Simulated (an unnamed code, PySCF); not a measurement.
Species: AlCl, charge 0, multiplicity 1. SMILES: [Al][Cl]
Structure (B3LYP-D3(BJ)/def2-TZVP (unnamed code) minimum search):
```
Al
Cl 1 2.1602
```


Property: enthalpy of formation at 298 K (from the atomisation energy, B3LYP-D3(BJ)/def2-TZVP harmonic zero-point and thermal terms from PySCF, and the atoms' enthalpies of formation in the G2/97 table; no spin-orbit terms, and no core term in the frozen-core levels), in kcal/mol. Valence correlation only, unless marked. UHF or UKS for open shells. No spin-orbit coupling. Non-relativistic. The coupled-cluster limit lacks core correlation, which all-electron functionals hold. CBS(X,Y): correlation extrapolated as X^-3; Hartree-Fock from the larger set (for Q and 5 zeta extrapolated as (X+1)exp(-9√X)).

```
level                          program  enthalpy of formation at 298 K (kcal/mol)
----------------------  --------------  -----------------------------------------
HF/def2-SVP                    unnamed                                       15.5
SVWN5/def2-TZVPD               unnamed                                      -27.3
TPSS-D3(BJ)/def2-TZVPD   PySCF + dftd3                                      -12.7
BHLYP-D4/def2-TZVPD    unnamed + dftd4                                       -8.6
```

Question: Estimate the value at CCSD(T)/CBS(cc-pV(Q+d)Z,cc-pV(5+d)Z) as computed with the unnamed code.

Answer: -15.0 kcal/mol
